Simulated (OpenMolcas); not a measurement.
# doublet [AlHCl2]+: levels of theory compared

Aim: a comparison of 3 runs (ROHF/STO-3G, U-r2SCAN/STO-3G, UPBE0/STO-3G) of doublet [AlHCl2]+. 

The results are computed with OpenMolcas 26.06.

### 1 The system as given

The species is [AlHCl2]+ (4 atoms), meant as a doublet with charge +1. SMILES of the parent species: `[H][Al]([Cl])[Cl]`. Geometry: a GFN2-xTB relaxation, a rough one for these elements and not checked as a minimum. That shape belongs to the parent species and isn't relaxed for this state.

Bond lengths: Al1–Cl2 2.022 Å, Al1–Cl3 2.023 Å, Al1–H4 1.522 Å. Angles: Cl2–Al1–Cl3 124.1°, Cl2–Al1–H4 118.0°, Cl3–Al1–H4 117.9°.

### 2 A single-point energy at ROHF/STO-3G (run 1)

struct.xyz reads:

```xyz
4

Al    -0.047750    -0.080660    -0.000420
Cl     1.971850    -0.182600     0.014280
Cl    -1.095680     1.649890    -0.015830
H     -0.828410    -1.386630     0.001980
```

step1.inp reads:

```
* AlCl2H Hartree-Fock

&GATEWAY
 BASLIB=$CurrDir
 COORD=struct.xyz
 BASIS=STO-3G
 GROUP=NoSym

&SEWARD

&SCF
 UHF
 CHARGE=1
 SPIN=2
 SCRAMBLE=0.25
 PRORBITALS=1 1

&RASSCF
 FILEORB=$Project.UnaOrb
 SPIN=2
 NACTEL=1 0 0
 INACTIVE=23
 RAS2=1
 OUTORBITALS=Canonical
 ORBLISTING=Nothing
```

The basis set STO-3G is read from a file made from the Basis Set Exchange's data (not shown).

The run is started by

```bash
export MOLCAS_MEM=1860
pymolcas step1.inp > step1.log
```

What it wrote:

```text
--- Start Module: gateway ---
[...]
--- Stop Module: gateway /rc=_RC_ALL_IS_WELL_ ---
[...]
      Basis functions           28
[...]
--- Start Module: scf ---
[...]
       Convergence after  29 Iterations
[...]
::    Total SCF energy                              -1148.5725338541
[...]
      Total spin, S                                     0.5021621805
[...]
--- Stop Module: scf /rc=_RC_ALL_IS_WELL_ ---
--- Start Module: rasscf ---
[...]
      Number of active orbitals                  1
[...]
      Spin quantum number                      0.5
[...]
      Active orbitals                            1
[...]
      Number of CSFs                             1
[...]
      Number of root(s) required                 1
[...]
      Convergence after 15 iterations
[...]
      printout of CI-coefficients larger than  0.05 for root  1
      energy=   -1148.571770
      conf/sym  1     Coeff  Weight
             1  u   1.00000 1.00000
      Natural orbitals and occupation numbers for root  1
      sym 1:   1.000000
      ************************************************************************************************************************
      *                                                    Final results                                                     *
[...]
::    RASSCF root number  1 Total energy:  -1148.57176967
[...]
      Total electronic charge=   47.000000
      Total            charge=    1.000000
[...]
      Dipole Moment (debye):
      Origin of the operator (angstrom)=    0.2912    0.4875   -0.0006
                   X= -5.4847E+00               Y=  1.0609E+00               Z= -4.6377E-02           Total=  5.5866E+00
      Center of Charge (angstrom)
[...]
--- Stop Module: rasscf /rc=_RC_ALL_IS_WELL_ ---
[...]
```

It took 2.6 s on 1 thread of Arm Neoverse V2, shared host; peak memory 0.37 GiB.

### 3 A single-point energy at U-r2SCAN/STO-3G (run 2)

struct.xyz is that of step 2.

job.input reads:

```
&GATEWAY
  BasLib=$CurrDir
  Coord=struct.xyz
  Basis=STO-3G
  Group=NoSym

&SEWARD
  GridInput
  Grid=UltraFine
  End of Grid

&SCF
  UHF
  Charge=1
  Spin=2
  KSDFT=2
  1.0 MGGA_X_R2SCAN
  1.0 MGGA_C_R2SCAN
  Thresholds=1e-10 1e-07 1e-07 1e-05
  PrOrbitals=1 1
```

The basis set STO-3G is read from a file made from the Basis Set Exchange's data (not shown).

The run is started by

```bash
export MOLCAS_MEM=1860
pymolcas job.input > job.log
```

What it wrote:

```text
--- Start Module: gateway ---
[...]
--- Stop Module: gateway /rc=_RC_ALL_IS_WELL_ ---
--- Start Module: seward ---
[...]
      Basis functions           28
--- Stop Module: seward /rc=_RC_ALL_IS_WELL_ ---
--- Start Module: scf ---
[...]
       Convergence after  29 Iterations
[...]
::    Total KS-DFT energy                           -1150.2506273261
[...]
      Total spin, S                                     0.5023980123
[...]
      Total electronic charge=   47.000000
      Total            charge=    1.000000
[...]
      Dipole Moment (debye):
      Origin of the operator (angstrom)=    0.2912    0.4875   -0.0006
                   X= -1.5660E+00               Y= -2.6184E+00               Z= -5.2808E-04           Total=  3.0510E+00
      Center of Charge (angstrom)
[...]
--- Stop Module: scf /rc=_RC_ALL_IS_WELL_ ---
[...]
```

Wall time 12 s (1 thread of Arm Neoverse V2, shared host); peak memory 0.37 GiB.

### 4 The energy at UPBE0/STO-3G (run 3)

struct.xyz is that of step 3.

job.input reads:

```
&GATEWAY
  BasLib = $CurrDir
  Coord = struct.xyz
  Basis = STO-3G
  Group = NoSym

&SEWARD
  GridInput
  Grid=UltraFine
  End of Grid

&SCF
  UHF
  Charge = 1
  Spin = 2
  KSDFT = PBE0
  Thresholds = 1e-10 1e-07 1e-07 1e-05
  PrOrbitals = 1 1
```

The basis set STO-3G is read from a file made from the Basis Set Exchange's data (not shown).

The run is started by

```bash
export MOLCAS_MEM=1860
pymolcas job.input > job.log
```

What it wrote:

```text
--- Start Module: gateway ---
[...]
--- Stop Module: gateway /rc=_RC_ALL_IS_WELL_ ---
--- Start Module: seward ---
[...]
      Basis functions           28
--- Stop Module: seward /rc=_RC_ALL_IS_WELL_ ---
--- Start Module: scf ---
[...]
       Convergence after  21 Iterations
[...]
::    Total KS-DFT energy                           -1149.9023130688
[...]
      Total spin, S                                     0.5028562231
[...]
      Total electronic charge=   47.000000
      Total            charge=    1.000000
[...]
      Dipole Moment (debye):
      Origin of the operator (angstrom)=    0.2912    0.4875   -0.0006
                   X= -1.6043E+00               Y= -2.6786E+00               Z= -4.9968E-04           Total=  3.1223E+00
      Center of Charge (angstrom)
[...]
--- Stop Module: scf /rc=_RC_ALL_IS_WELL_ ---
[...]
```

Run time: 6.3 s. Hardware: 1 thread of Arm Neoverse V2, shared host; peak memory 0.37 GiB.

### 5 All runs side by side

```tsv
run	level	scramble	integration grid	SCF convergence threshold	energy (Eh)	wall time
1	ROHF/STO-3G	0.25	–	–	-1148.571770	2.6 s
2	U-r2SCAN/STO-3G	–	UltraFine	1e-10	-1150.250627	12 s
3	UPBE0/STO-3G	–	UltraFine	1e-10	-1149.902313	6.3 s
```

### 6 Summary of results

```
                                 quantity           value
                      run 3: total energy  -1149.90231 Eh
run 3: HOMO energy (highest over α and β)       -14.17 eV
 run 3: LUMO energy (lowest over α and β)       -12.62 eV
                              run 3: ⟨S²⟩           0.756
```

What this shows: Totals of different functionals can't be ranked against each other. In runs 1, 2, 3 the basis is minimal, so dipoles, gaps and forces are rough. All runs together took 21 s, the longest 12 s.
